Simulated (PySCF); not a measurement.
Species: C3H8N (charge +1).
InChI=1S/C3H7N/c1-2-3-4/h2H,1,3-4H2/p+1

Torsions of this conformer, `[CH2:1]=[CH:2][CH2:3][NH3+:4]`: C1–C2–C3–N4 -113°.

The closed-shell ground state was solved at several levels (PySCF, density fitting, gas phase, non-relativistic). One conformer (not necessarily the lowest) at the PBE0-D3(BJ)/def2-SVP geometry, without solvent, vibrations or thermal averaging.

```json
{"level": "B3LYP/pcJ-1", "basis functions": "188", "total energy (Eh)": "-173.6306", "HOMO (eV)": "-12.32", "LUMO (eV)": "-5.51", "gap (eV)": "6.81"}
{"level": "wB97X-D/def2-SVPD", "basis functions": "144", "total energy (Eh)": "-173.4405", "HOMO (eV)": "-14.42", "LUMO (eV)": "-3.38", "gap (eV)": "11.04"}
{"level": "PBE0/pcSseg-1", "basis functions": "108", "total energy (Eh)": "-173.3765", "HOMO (eV)": "-12.59", "LUMO (eV)": "-5.21", "gap (eV)": "7.38"}
```

(1) What might B97-2/pcSseg-2 (256 basis functions) give for the same quantities?

(2) Over all these levels, which gives the widest orbital gap and which the narrowest?

## Answers

(1) Total energy -173.6206 Eh, HOMO -12.29 eV, LUMO -5.37 eV, gap 6.92 eV.

(2) wB97X-D/def2-SVPD (range-separated hybrid) has the widest, 11.04 eV, and B3LYP/pcJ-1 (global hybrid, 20 % exact exchange) the narrowest, 6.81 eV. Functional and basis both differ between the two, so the spread mixes both effects.

The pairwise dispersion term of wB97X-D wasn't added to the energies; at a given geometry it leaves orbitals and properties as they are.

Wall-clock times with 12 atoms in the input: PBE0/pcSseg-1 NMR shielding, 7 s; B3LYP/pcJ-1 indirect spin-spin coupling, 18 s; B97-2/pcSseg-2 NMR shielding, 24 s; TDDFT wB97X-D/def2-SVPD, 36 s. They ran on one thread (processor not recorded). The times give a sense of scale, and aren't a controlled comparison.
